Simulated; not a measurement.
Calculation: frozen-core CCSD(T)/def2-TZVPP // B3LYP-D3(BJ)/def2-TZVP run with an electronic-structure code. The geometry is that of the parent before the electron was removed.

Input:
```yaml
crystal:
  periodic: [false, false, false]
  atoms:
    - { symbol: C, position_ang: [-0.760087, 0.065785, 0.023559] }
    - { symbol: C, position_ang: [0.760087, -0.065785, -0.023558] }
    - { symbol: H, position_ang: [-1.063248, 0.992248, 0.51543] }
    - { symbol: H, position_ang: [-1.18943, 0.069948, -0.980346] }
    - { symbol: H, position_ang: [-1.213334, -0.762212, 0.572343] }
    - { symbol: H, position_ang: [1.18943, -0.06995, 0.980347] }
    - { symbol: H, position_ang: [1.213334, 0.762214, -0.572341] }
    - { symbol: H, position_ang: [1.063248, -0.992247, -0.515432] }
basis:
  gaussian: { orbitals: def2-TZVPP }
correlation:
  method: ccsd_t
total_charge: 1
magnetization:
  spin_polarized: true
  initial_magnetization: 1
```

Output:

```
WARN dft: RAYON_NUM_THREADS=2 ignored (pool sized by the plan → 2); use --threads N
Functional definition: HF
824 factors; integrals over basis functions are off by at most 1.2e-3 eV
mean field evaluation 1: about -2141.3394 eV, gradient 2.6e1 eV
mean field evaluation 2: about -2141.3424 eV, gradient 2.6e1 eV
mean field evaluation 4: about -2144.5467 eV, gradient 1.9e0 eV
mean field evaluation 8: about -2144.5850 eV, gradient 7.0e-4 eV
mean field evaluation 16: about -2144.5653 eV, gradient 5.9e-1 eV
mean field evaluation 32: about -2144.8875 eV, gradient 2.3e-6 eV
mean field evaluation 64: about -2144.5850 eV, gradient 2.2e-6 eV
mean field evaluation 96: about -2144.8042 eV, gradient 1.3e0 eV
mean field evaluation 128: about -2144.5562 eV, gradient 5.1e-1 eV
mean field evaluation 160: about -2141.6078 eV, gradient 2.7e-3 eV
mean field evaluation 192: about -2144.5932 eV, gradient 2.6e-1 eV
mean field evaluation 224: about -2141.6079 eV, gradient 7.5e-4 eV
mean field evaluation 256: about -2144.5509 eV, gradient 1.2e0 eV
mean field evaluation 288: about -2141.6075 eV, gradient 1.4e-1 eV
mean field -2144.88745498 eV, -78.8231601134 hartree, gradient 2.5e-6 eV, S^2 0.758383; 14 other end points of the search recorded, 0 dependent functions left out
determinant -2144.88745498 eV, -78.8231601134 hartree, with singles and doubles -2154.85780666 eV, -79.1895637797 hartree
determinant -2144.58505922 eV, -78.8120472743 hartree, with singles and doubles -2155.13470647 eV, -79.1997396600 hartree
determinant -2144.58504110 eV, -78.8120466086 hartree, with singles and doubles -2154.96596762 eV, -79.1935386216 hartree
determinant -2144.55057235 eV, -78.8107799054 hartree, with singles and doubles -2154.94241064 eV, -79.1926729186 hartree
determinant -2141.60789700 eV, -78.7026385807 hartree, with singles and doubles -2152.22792020 eV, -79.0929172347 hartree
determinant -2141.60784346 eV, -78.7026366134 hartree, with singles and doubles -2152.22817398 eV, -79.0929265611 hartree
determinant -2144.88745498 eV, -78.8231601134 hartree, with singles and doubles -2154.68042291 eV, -79.1830450472 hartree
determinant -2144.58505922 eV, -78.8120472743 hartree, with singles and doubles -2154.96540736 eV, -79.1935180324 hartree
determinant -2144.88745498 eV, -78.8231601134 hartree, with singles and doubles -2154.68041694 eV, -79.1830448276 hartree
determinant -2144.58505922 eV, -78.8120472743 hartree, with singles and doubles -2154.96582619 eV, -79.1935334241 hartree
determinant -2144.58504110 eV, -78.8120466086 hartree, with singles and doubles -2154.96602507 eV, -79.1935407328 hartree
determinant -2144.55057235 eV, -78.8107799054 hartree, with singles and doubles -2154.96093760 eV, -79.1933537719 hartree
2 core orbitals not correlated
reference -2144.55057235 eV, -78.8107799054 hartree; 7, 6 occupied and 137, 138 virtual orbitals, 824 factors
second order -9.58460486 eV of doubles, -0.00000000 eV of singles
cycle   1  -10.41036575 eV  change   -5.0e-7 eV  update   2.3e-6
perturbative correction -0.41907592 eV, -0.0154007561 hartree
Total energy: -2155.38001402 eV, -79.2087545463 hartree
```

The coupled-cluster energy of this ethane cation is built on a higher Hartree–Fock solution (-78.81078 hartree, S^2 0.770), not on the lowest one found (-78.82316 hartree). Its T1 diagnostic is large, 0.052, so this single-reference result should be taken with caution.

Cost: about 392 CPU seconds on shared cores, a rough figure.
